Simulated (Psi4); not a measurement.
# CH3BCl (SMILES C[B]Cl) at UBLYP/aug-cc-pVDZ, part 2 of 2

Psi4 1.11. Earlier steps stand in the parts before.

### 3 The singlet cation, same level

Input file ch3bcl.in:

```
memory 2.2 GB

molecule {
  1 1
  C     -0.289900     0.325200    -0.312400
  B      0.195300    -1.059500     0.167700
  Cl     1.467800    -1.355700     1.297800
  H     -1.073500     0.641700     0.390700
  H      0.494200     1.088800    -0.289700
  H     -0.752000     0.295400    -1.300400
  units angstrom
  symmetry c1
  no_reorient
  no_com
}

set globals {
  puream true
  e_convergence 1e-09
  d_convergence 1e-08
  scf_type pk
  dft_radial_points 99
  dft_spherical_points 590
}

gradient("blyp/aug-cc-pVDZ")
print_variables()
```

On the command line:

```sh
$ psi4 -i ch3bcl.in -o ch3bcl.out -n 1
```

ch3bcl.out:

```text
Psi4 1.11 release

gradient() will perform analytic gradient computation.

   => Loading Basis Set <=

    Name: AUG-CC-PVDZ
    Role: ORBITAL
    Keyword: BASIS

         ---------------------------------------------------------
                                   SCF
                              RKS Reference
                        1 Threads,   2098 MiB Core
         ---------------------------------------------------------

  ==> Geometry <==

    Molecular point group: c1
    Full point group: C1

    Geometry (in Angstrom), charge = 1, multiplicity = 1:

       Center              X                  Y                   Z               Mass
    ------------   -----------------  -----------------  -----------------  -----------------
         C           -0.289900000000     0.325200000000    -0.312400000000    12.000000000000
         B            0.195300000000    -1.059500000000     0.167700000000    11.009305360000
         CL           1.467800000000    -1.355700000000     1.297800000000    34.968852682000
         H           -1.073500000000     0.641700000000     0.390700000000     1.007825032230
         H            0.494200000000     1.088800000000    -0.289700000000     1.007825032230
         H           -0.752000000000     0.295400000000    -1.300400000000     1.007825032230

  Running in c1 symmetry.

  Rotational constants: A =      1.97869  B =      0.07888  C =      0.07694 [cm^-1]
  Rotational constants: A =  59319.49437  B =   2364.85630  C =   2306.64524 [MHz]
  Nuclear repulsion =   76.029351716677780

  Charge       = 1
  Multiplicity = 1
  Electrons    = 30
  Nalpha       = 15
  Nbeta        = 15

  ==> Algorithm <==

  SCF Algorithm Type is PK.
  DIIS enabled.
  MOM disabled.
  Fractional occupation disabled.
  Guess Type is SAD.
  Energy threshold   = 1.00e-09
  Density threshold  = 1.00e-08
  Integral threshold = 1.00e-12

  ==> Primary Basis <==

  Basis Set: AUG-CC-PVDZ
    Blend: AUG-CC-PVDZ
    Number of shells: 44
    Number of basis functions: 100
    Number of Cartesian functions: 106
    Spherical Harmonics?: true
    Max angular momentum: 2

  ==> DFT Potential <==

   => LibXC <=

    Version 7.1.2

   => Composite Functional: BLYP <=

    BLYP GGA Exchange-Correlation Functional

    Deriv               =              1
    GGA                 =           TRUE
    Meta                =          FALSE

    Exchange Hybrid     =          FALSE
    MP2 Hybrid          =          FALSE

   => Exchange Functionals <=

    1.0000     XC_GGA_X_B88

   => Correlation Functionals <=

    1.0000     XC_GGA_C_LYP

   => LibXC Density Thresholds  <==

    XC_GGA_C_LYP:  1.00E-14
    XC_GGA_X_B88:  1.00E-15

   => Molecular Quadrature <=

    Radial Scheme          =       TREUTLER
    Pruning Scheme         =           NONE
    Nuclear Scheme         =       TREUTLER

    Blocking Scheme        =         OCTREE
    BS radius alpha        =              1
    Pruning alpha          =              1
    Radial Points          =             99
    Spherical Points       =            590
    Total Points           =         337716
    Total Blocks           =           2518
    Max Points             =            256
    Max Functions          =            100
    Weights Tolerance      =       1.00E-15

  ==> Integral Setup <==

  Using in-core PK algorithm.
   Calculation information:
      Number of atoms:                   6
      Number of AO shells:              44
      Number of primitives:            124
      Number of atomic orbitals:       106
      Number of basis functions:       100

      Integral cutoff                 1.00e-12
      Number of threads:                 1

  Performing in-core PK
  Using 25507550 doubles for integral storage.
  We computed 489875 shell quartets total.
  Whereas there are 490545 unique shell quartets.

  ==> DiskJK: Disk-Based J/K Matrices <==

    J tasked:                  Yes
    K tasked:                   No
    wK tasked:                  No
    Memory [MiB]:              762
    Schwarz Cutoff:          1E-12

  Cached 50.0% of DFT collocation blocks in 0.467 [GiB].

  Minimum eigenvalue in the overlap matrix is 4.2668851609E-04.
  Reciprocal condition number of the overlap matrix is 4.5036649624E-05.
    Using symmetric orthogonalization.

  ==> Pre-Iterations <==

  SCF Guess: Superposition of Atomic Densities via on-the-fly atomic UHF (no occupation information).

   -------------------------
    Irrep   Nso     Nmo
   -------------------------
     A        100     100
   -------------------------
    Total     100     100
   -------------------------

  ==> Iterations <==

                        Total Energy        Delta E     RMS |[F,P]|

   @RKS iter SAD:  -524.46200864189325   -5.24462e+02   0.00000e+00
   @RKS iter   1:  -524.18593491615934    2.76074e-01   8.91183e-03 DIIS/ADIIS
   @RKS iter   2:  -522.85818616606491    1.32775e+00   1.44966e-02 DIIS/ADIIS
   @RKS iter   3:  -524.57460839338614   -1.71642e+00   2.04261e-03 DIIS/ADIIS
   @RKS iter   4:  -524.59886673494816   -2.42583e-02   1.24185e-03 DIIS/ADIIS
   @RKS iter   5:  -524.60680095750172   -7.93422e-03   6.94853e-04 DIIS/ADIIS
   @RKS iter   6:  -524.60974206413619   -2.94111e-03   2.02971e-04 DIIS/ADIIS
   @RKS iter   7:  -524.61002310482581   -2.81041e-04   2.19763e-05 DIIS
   @RKS iter   8:  -524.61002643669644   -3.33187e-06   6.32726e-06 DIIS
   @RKS iter   9:  -524.61002668039646   -2.43700e-07   1.24976e-06 DIIS
   @RKS iter  10:  -524.61002669115919   -1.07627e-08   2.56921e-07 DIIS
   @RKS iter  11:  -524.61002669157415   -4.14957e-10   5.10420e-08 DIIS
   @RKS iter  12:  -524.61002669159643   -2.22826e-11   8.41432e-09 DIIS
  Energy and wave function converged.

  ==> Post-Iterations <==

   Electrons on quadrature grid:
      Ntotal   =   29.9999997979 ; deviation = -2.021e-07

    Orbital Energies [Eh]
    ---------------------

    Doubly Occupied:

       1A   -101.042866     2A    -10.163459     3A     -9.469661
       4A     -7.300392     5A     -7.293043     6A     -7.292861
       7A     -6.936372     8A     -1.038769     9A     -0.884292
      10A     -0.691836    11A     -0.612883    12A     -0.604051
      13A     -0.599509    14A     -0.558161    15A     -0.547418

    Virtual:

      16A     -0.407680    17A     -0.338387    18A     -0.181376
      19A     -0.171542    20A     -0.136707    21A     -0.128014
      22A     -0.127243    23A     -0.102799    24A     -0.092773
      25A     -0.087550    26A     -0.078883    27A     -0.069721
      28A     -0.058526    29A     -0.051591    30A     -0.044414
      31A     -0.025611    32A     -0.019857    33A     -0.015134
      34A     -0.012634    35A     -0.009942    36A     -0.005117
      37A      0.024975    38A      0.030413    39A      0.060323
      40A      0.089178    41A      0.093402    42A      0.108215
      43A      0.112587    44A      0.127876    45A      0.137867
      46A      0.154052    47A      0.168711    48A      0.173782
      49A      0.205561    50A      0.213064    51A      0.221788
      52A      0.227796    53A      0.252838    54A      0.259873
      55A      0.269713    56A      0.274490    57A      0.295900
      58A      0.326569    59A      0.366707    60A      0.392008
      61A      0.395882    62A      0.424359    63A      0.451855
      64A      0.458938    65A      0.559247    66A      0.566418
      67A      0.604288    68A      0.618171    69A      0.638997
      70A      0.678339    71A      0.700380    72A      0.710382
      73A      0.750046    74A      0.775872    75A      0.787272
      76A      0.837454    77A      0.894688    78A      0.914737
      79A      0.962167    80A      0.968354    81A      1.022935
      82A      1.051577    83A      1.144600    84A      1.162377
      85A      1.281838    86A      1.296360    87A      1.338912
      88A      1.369538    89A      1.491515    90A      1.574594
      91A      1.616084    92A      1.648961    93A      1.666366
      94A      1.676982    95A      1.864423    96A      2.019632
      97A      2.042774    98A      2.213781    99A      2.306848
     100A      2.317128

    Final Occupation by Irrep:
              A
    DOCC [    15 ]
    NA   [    15 ]
    NB   [    15 ]

  @RKS Final Energy:  -524.61002669159643

   => Energetics <=

    Nuclear Repulsion Energy =             76.0293517166777804
    One-Electron Energy =                -863.7606999955827405
    Two-Electron Energy =                 301.5689305101407172
    DFT Exchange-Correlation Energy =     -38.4476089228321527
    Empirical Dispersion Energy =           0.0000000000000000
    VV10 Nonlocal Energy =                  0.0000000000000000
    Total Energy =                       -524.6100266915964312

Computation Completed

Properties will be evaluated at   0.000000,   0.000000,   0.000000 [a0]

Properties computed using the SCF density matrix

 Multipole Moments:

 ------------------------------------------------------------------------------------
     Multipole            Electronic (a.u.)      Nuclear  (a.u.)        Total (a.u.)
 ------------------------------------------------------------------------------------

 L = 1.  Multiply by 2.5417464519 to convert [e a0] to [Debye]
 Dipole X            :        -42.6161995           43.1961157            0.5799161
 Dipole Y            :         44.7378126          -46.0475234           -1.3097108
 Dipole Z            :        -36.9277179           37.4681668            0.5404489
 Magnitude           :                                                    1.5309246

 ------------------------------------------------------------------------------------

	total time  =         20 seconds =       0.33 minutes

         ------------------------------------------------------------
                                   SCF GRAD
         ------------------------------------------------------------

  ==> Geometry <==

    Molecular point group: c1
    Full point group: C1

    Geometry (in Angstrom), charge = 1, multiplicity = 1:

       Center              X                  Y                   Z               Mass
    ------------   -----------------  -----------------  -----------------  -----------------
         C           -0.289900000000     0.325200000000    -0.312400000000    12.000000000000
         B            0.195300000000    -1.059500000000     0.167700000000    11.009305360000
         CL           1.467800000000    -1.355700000000     1.297800000000    34.968852682000
         H           -1.073500000000     0.641700000000     0.390700000000     1.007825032230
         H            0.494200000000     1.088800000000    -0.289700000000     1.007825032230
         H           -0.752000000000     0.295400000000    -1.300400000000     1.007825032230

  Nuclear repulsion =   76.029351716677780

  ==> Basis Set <==

  Basis Set: AUG-CC-PVDZ
    Blend: AUG-CC-PVDZ
    Number of shells: 44
    Number of basis functions: 100
    Number of Cartesian functions: 106
    Spherical Harmonics?: true
    Max angular momentum: 2

  ==> DirectJKGrad: Integral-Direct SCF Gradients <==

    Gradient:                    1
    J tasked:                  Yes
    K tasked:                   No
    wK tasked:                  No
    Integrals threads:           1
    Schwarz Cutoff:          1E-12

  ==> DFT Potential <==

   => LibXC <=

    Version 7.1.2

   => Composite Functional: BLYP <=

    BLYP GGA Exchange-Correlation Functional

    Deriv               =              1
    GGA                 =           TRUE
    Meta                =          FALSE

    Exchange Hybrid     =          FALSE
    MP2 Hybrid          =          FALSE

   => Exchange Functionals <=

    1.0000     XC_GGA_X_B88

   => Correlation Functionals <=

    1.0000     XC_GGA_C_LYP

   => LibXC Density Thresholds  <==

    XC_GGA_C_LYP:  1.00E-14
    XC_GGA_X_B88:  1.00E-15

   => Molecular Quadrature <=

    Radial Scheme          =       TREUTLER
    Pruning Scheme         =           NONE
    Nuclear Scheme         =       TREUTLER

    Blocking Scheme        =         OCTREE
    BS radius alpha        =              1
    Pruning alpha          =              1
    Radial Points          =             99
    Spherical Points       =            590
    Total Points           =         337716
    Total Blocks           =           2518
    Max Points             =            256
    Max Functions          =            100
    Weights Tolerance      =       1.00E-15

  -Total Gradient:
     Atom            X                  Y                   Z
    ------   -----------------  -----------------  -----------------
       1        0.025472603304     0.030211290515     0.015511774851
       2       -0.056476684679    -0.048565664064    -0.042599023737
       3        0.030431237352     0.021401921273     0.024409759638
       4        0.008730010274    -0.000988951773    -0.006178765860
       5       -0.014215299304     0.002393610857    -0.001022494643
       6        0.006053495481    -0.004456849303     0.009870589373

	total time  =         11 seconds =       0.18 minutes

  Variable Map:
  ----------------------------------------------------------------------------
  "CURRENT ENERGY"              =>    -524.610026691596
  "CURRENT REFERENCE ENERGY"    =>    -524.610026691596
  "DD SOLVATION ENERGY"         =>       0.000000000000
  "DFT FUNCTIONAL TOTAL ENERGY" =>    -524.610026691596
  "DFT TOTAL ENERGY"            =>    -524.610026691596
  "DFT VV10 ENERGY"             =>       0.000000000000
  "DFT XC ENERGY"               =>     -38.447608922832
  "GRID ELECTRONS ALPHA"        =>      14.999999898926
  "GRID ELECTRONS BETA"         =>      14.999999898926
  "GRID ELECTRONS TOTAL"        =>      29.999999797852
  "NUCLEAR REPULSION ENERGY"    =>      76.029351716678
  "ONE-ELECTRON ENERGY"         =>    -863.760699995583
  "PCM POLARIZATION ENERGY"     =>       0.000000000000
  "PE ENERGY"                   =>       0.000000000000
  "SCF ITERATION ENERGY"        =>    -524.610026691596
  "SCF ITERATIONS"              =>      12.000000000000
  "SCF TOTAL ENERGY"            =>    -524.610026691596
  "TWO-ELECTRON ENERGY"         =>     301.568930510141
  "XC GRID RADIAL POINTS"       =>      99.000000000000
  "XC GRID SPHERICAL POINTS"    =>     590.000000000000
  "XC GRID TOTAL POINTS"        =>  337716.000000000000

  Array Variable Map:
  ----------------------------------------------------------------------------
  "CURRENT DIPOLE"              =>       0.579916121946 ... 0.540448934610 1 by 3
  "CURRENT GRADIENT"            =>       0.025472603304 ... 0.009870589373 6 by 3
  "DFT TOTAL GRADIENT"          =>       0.025472603304 ... 0.009870589373 6 by 3
  "SCF DIPOLE"                  =>       0.579916121946 ... 0.540448934610 1 by 3
  "SCF TOTAL ENERGIES"          =>    -524.462008641893 ... -524.610026691596 1 by 13
  "SCF TOTAL GRADIENT"          =>       0.025472603304 ... 0.009870589373 6 by 3

    Psi4 run time: 0:00:31.81
```

Run time: 33 s. Hardware: 1 thread of AMD EPYC 7R43 (Zen 3), shared host; peak memory 0.97 GiB.

### 4 What came out

The summary covers parts 1 to 2.

At UBLYP/aug-cc-pVDZ:

```
                                          quantity          value
                      doublet CH3BCl: total energy  -524.89615 Eh
                     doublet CH3BCl: dipole moment         1.32 D
doublet CH3BCl: HOMO energy (highest over α and β)       -4.30 eV
 doublet CH3BCl: LUMO energy (lowest over α and β)       -2.47 eV
                              doublet CH3BCl: ⟨S²⟩          0.752
          doublet CH3BCl: largest force on an atom     0.841 eV/Å
                      singlet cation: total energy  -524.61003 Eh
                       singlet cation: HOMO energy      -14.90 eV
                       singlet cation: LUMO energy      -11.09 eV
                     singlet cation: HOMO–LUMO gap        3.80 eV
          singlet cation: largest force on an atom     4.412 eV/Å
vertical ionisation energy (to the singlet cation)       7.786 eV
```

In words: The vertical ionisation energy comes to 7.79 eV (180 kcal/mol). The largest force (doublet CH3BCl) is 0.84 eV/Å: the shape isn't a stationary point for this species at this level. Only the singlet of the ionised species was computed; a triplet could lie lower.
